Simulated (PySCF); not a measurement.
Telling isomers of C₃H₅FO₂ apart by NMR

[PySCF 2.14.0 with density-fitted response routines: coordinates at the GFN2-xTB level; PBE0/pcSseg-1 with gauge-including orbitals; couplings computed with B3LYP/pcJ-1 (spin–dipole term left out of most H,H and C,H couplings); equivalent nuclei averaged; non-relativistic Hamiltonian; a single conformation; isolated molecule]

Scale: ¹H and ¹³C vs TMS (reference shieldings calculated alike). Multiplet labels drop J under 1 Hz and among equivalent protons, and merge close values. Unscaled 3J(H,H) run several per cent high. Splittings of carbon signals by F and P are missing where no couplings were computed. Where no couplings were computed, multiplicities follow the n + 1 count of equivalent neighbours, and m marks all less simple cases (inequivalent or close neighbours, rings, F or P nearby). One-bond C–F couplings are unscaled and too large by tens of Hz. Acid and N–H amide carbonyl carbons lie up to 10 ppm further downfield in solution (hydrogen bonding). Shifts are as computed. Against solution values, carbons near 30 ppm lie about +3 ppm off and those near 130 ppm about +5 ppm. Of 1211 compounds with measured shifts, 218 miss one by over three times the rms of a fit or turn the order of signals round; such compounds aren't used in these exercises. OH and NH positions are gas-phase values without hydrogen bonding to other molecules.

(1) Tabulate the signals of `COCC(=O)F`, `CC(=O)OCF`, `C[C@H](F)C(=O)O` and their relative energies.

(2) What is the quickest way to tell CC(=O)OCF from C[C@H](F)C(=O)O?

(3) What is the quickest way to tell COCC(=O)F from C[C@H](F)C(=O)O?

(4) What is the quickest way to tell COCC(=O)F from CC(=O)OCF?

## Answers

(1) 
```json
{"SMILES": "COCC(=O)F", "carbon types": "1×C 1×CH2 1×CH3", "δC": "169.5, 70.1, 59.9", "δH": "4.31 (d, 2H), 3.71 (d, 3H)", "E rel. (kcal/mol)": "17.2"}
{"SMILES": "CC(=O)OCF", "carbon types": "1×C 1×CH2 1×CH3", "δC": "174.5, 104.9, 22.7", "δH": "6.14 (m, 2H), 2.15 (s, 3H)", "E rel. (kcal/mol)": "4.7"}
{"SMILES": "C[C@H](F)C(=O)O", "carbon types": "1×C 1×CH 1×CH3", "δC": "177.6, 90.8, 22.3", "δH": "6.47 (br s, 1H), 5.24 (dq, 1H), 1.65 (dd, 3H)", "E rel. (kcal/mol)": "0.0"}
```

Energies are electronic energies at PBE0/pcSseg-1 on these geometries, without zero-point or thermal terms, each for the one conformer computed, which needn't be the lowest.

(2) Both give the same number of carbon signals, but DEPT or the intensities differ. The first has an sp3 CH2 bonded to F and O at 104.9 ppm, the second an sp3 CH bonded to F, α to a carbonyl at 90.8 ppm. Their most deshielded carbons lie at 174.5 and 177.6 ppm. In the proton spectra the most deshielded non-exchanging signals are 6.14 (m, 2H) and 5.24 (dq, J = 55.6, 7.5 Hz, 1H).

(3) Both give the same number of carbon signals, but DEPT or the intensities differ. The first has an sp3 CH2 bonded to O, α to a carbonyl at 70.1 ppm, the second an sp3 CH bonded to F, α to a carbonyl at 90.8 ppm. Their most deshielded carbons lie at 169.5 and 177.6 ppm. In the proton spectra the most deshielded non-exchanging signals are 4.31 (d, J = 6.6 Hz, 2H) and 5.24 (dq, J = 55.6, 7.5 Hz, 1H).

(4) Both give the same number of carbon signals, with the same numbers of each carbon type, so the positions decide. The first has a methyl carbon bonded to O (CH3) at 59.9 ppm, the second a methyl carbon α to a carbonyl (CH3) at 22.7 ppm. Their most deshielded carbons lie at 169.5 and 174.5 ppm. In the proton spectra the most deshielded non-exchanging signals are 4.31 (d, J = 6.6 Hz, 2H) and 6.14 (m, 2H).

Wall-clock times with 11 atoms in the input: PBE0/pcSseg-1 NMR shielding (3 runs), 7.6 to 25 s each; B3LYP/pcJ-1 indirect spin-spin coupling (2 runs), 23 to 52 s each. They ran on one thread of Arm Neoverse V2 (where recorded). The times give a sense of scale, and aren't a controlled comparison. Some hosts were shared with other jobs, which can slow a run.
